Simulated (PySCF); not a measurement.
# C3H2FO (SMILES [CH]=C(F)C=O) at TDA-BP86/STO-3G (max memory mb 1860)

Wanted: the excited states of C3H2FO. The job is set up through a Python script.

The calculation is run with PySCF 2.14.0.

## 1. The structure to begin with

C3H2FO: 7 atoms, total charge 0, spin state doublet. As SMILES, `[CH]=C(F)C=O`. Geometry: relaxed at GFN2-xTB. This is one conformer, not always the lowest.

Bond lengths: C1–C2 1.294 Å, C2–F3 1.368 Å, C2–C4 1.494 Å, C4–O5 1.195 Å, C1–H6 1.060 Å, C4–H7 1.102 Å. Angles: C1–C2–F3 124.1°, C1–C2–C4 124.3°, F3–C2–C4 111.6°, C2–C4–O5 123.9°, C2–C1–H6 147.7°, C2–C4–H7 112.8°, O5–C4–H7 123.3°.

## 2. The vertical excitations at TDA-BP86/STO-3G (max memory mb 1860)

Contents of calc.py:

```python
from pyscf import gto, dft, tdscf

mol = gto.M(
    atom='''
C     -1.848908     1.529960     1.177262
C      0.211668     0.302167     0.705699
F      2.256503     0.245268     2.285397
C      0.654469    -1.227642    -1.626242
O      2.563262    -2.357074    -2.047386
H     -2.864447     2.714875     2.432361
H     -0.972566    -1.207535    -2.927110
''',
    max_memory=1860,
    spin=1,
    verbose=4,
    basis='sto-3g',
    unit='bohr',
)

ks = dft.UKS(mol)
ks.xc = 'bp86'
ks.conv_tol = 1e-10
ks.grids.level = 4
ks.kernel()
if not ks.converged:
    ks = ks.newton().run(ks.mo_coeff, ks.mo_occ)

e_final = ks.e_tot
print('E(%s) = %.9f' % ('BP86', e_final))

td = tdscf.TDA(ks)
td.nstates = 3
td.kernel()
td.analyze()
roots = td.e * 27.211386
osc = td.oscillator_strength()
print('state   eV      nm      f')
for i, (w, f) in enumerate(zip(roots, osc), 1):
    print('%3d %9.4f %8.1f %9.5f' % (i, w, 1239.842 / w, f))
```

The run is started by

```sh
OMP_NUM_THREADS=1 python calc.py
```

The program printed:

```text
PySCF version 2.14.0

[INPUT] num. atoms = 7
[INPUT] num. electrons = 37
[INPUT] charge = 0
[INPUT] spin (= nelec alpha-beta = 2S) = 1
[INPUT] symmetry False subgroup None
[INPUT] Mole.unit = bohr
[INPUT] Symbol           X                Y                Z      unit          X                Y                Z       unit  Magmom
[INPUT]  1 C     -0.978399978688   0.809619965619   0.622980221682 AA   -1.848908000000   1.529960000000   1.177262000000 Bohr   0.0
[INPUT]  2 C      0.112009881881   0.159899890292   0.373439828569 AA    0.211668000000   0.302167000000   0.705699000000 Bohr   0.0
[INPUT]  3 F      1.194089963973   0.129790236168   1.209380010305 AA    2.256503000000   0.245268000000   2.285397000000 Bohr   0.0
[INPUT]  4 C      0.346330080054  -0.649640169568  -0.860570205841 AA    0.654469000000  -1.227642000000  -1.626242000000 Bohr   0.0
[INPUT]  5 O      1.356419836017  -1.247309845252  -1.083430013157 AA    2.563262000000  -2.357074000000  -2.047386000000 Bohr   0.0
[INPUT]  6 H     -1.515800074288   1.436649980496   1.287150009931 AA   -2.864447000000   2.714875000000   2.432361000000 Bohr   0.0
[INPUT]  7 H     -0.514659763316  -0.639000003388  -1.548959905856 AA   -0.972566000000  -1.207535000000  -2.927110000000 Bohr   0.0

[... 42 lines left out ...]
WARN: HOMO -0.19373166743448 >= LUMO -0.193731667434479
[... 58 lines left out ...]
converged SCF energy = -286.500943223584  <S^2> = 0.76261805  2S+1 = 2.0125785
[... 2 lines left out ...]
******** <class 'pyscf.tdscf.uks.TDA'> for <class 'pyscf.dft.uks.UKS'> ********
nstates = 3
deg_eia_thresh = 1.000e-03
wfnsym = None
conv_tol = 1e-05
eigh lindep = 1e-12
eigh level_shift = 0
eigh max_cycle = 100

Excitation energies (eV)
[2.32710644 2.4332043  2.76003256]

** Excitation energies and oscillator strengths **
      17b ->   20b     -0.12148
      18b ->   19b     -0.98201
      18a ->   20a     -0.13800
      17b ->   19b     -0.98345
      19a ->   20a     -0.82294
      18b ->   20b      0.55754

** Transition electric dipole moments (AU) **
state          X           Y           Z        Dip. S.      Osc.
  1         0.1255     -0.2422     -0.3237      0.1792      0.0102
  2        -0.0155     -0.0335      0.0189      0.0017      0.0001
  3        -0.0189     -0.0405      0.0231      0.0025      0.0002

** Transition velocity dipole moments (imaginary part, AU) **
state          X           Y           Z        Dip. S.      Osc.
  1        -0.0266      0.0247      0.0216      0.0018      0.0139
  2         0.0093      0.0200     -0.0113      0.0006      0.0046
  3        -0.0032     -0.0069      0.0039      0.0001      0.0005

** Transition magnetic dipole moments (imaginary part, AU) **
state          X           Y           Z
  1        -0.0712     -0.1532      0.0868
  2        -0.3675      0.2990      0.2255
  3        -0.0612      0.0045     -0.0426
state   eV      nm      f
  1    2.3271    532.8   0.01022
  2    2.4332    509.6   0.00010
  3    2.7600    449.2   0.00017
```

Run time: 23 s. Hardware: 1 thread of Arm Neoverse V2, shared host; peak memory 0.38 GiB.

The roots found:

```
excited state  energy (eV)  strength
            1        2.327    0.0102
            2        2.433    0.0001
            3        2.760    0.0002
```

## 3. Results

At TDA-BP86/STO-3G (max memory mb 1860):

| quantity | value |
| --- | --- |
| ground-state or mean-field energy | -286.50094 Eh |
| dipole moment (BP86 Kohn–Sham density) | 1.53 D |
| HOMO energy (BP86 Kohn–Sham orbitals) (highest over α and β) | -2.97 eV |
| LUMO energy (BP86 Kohn–Sham orbitals) (lowest over α and β) | -0.90 eV |
| ⟨S²⟩ of the reference determinant | 0.763 |
| lowest excitation energy | 2.33 eV |

The brightest of the 3 transitions from the ground state lies at 2.33 eV (533 nm, f = 0.010). Excitation energies in a minimal basis are rough.
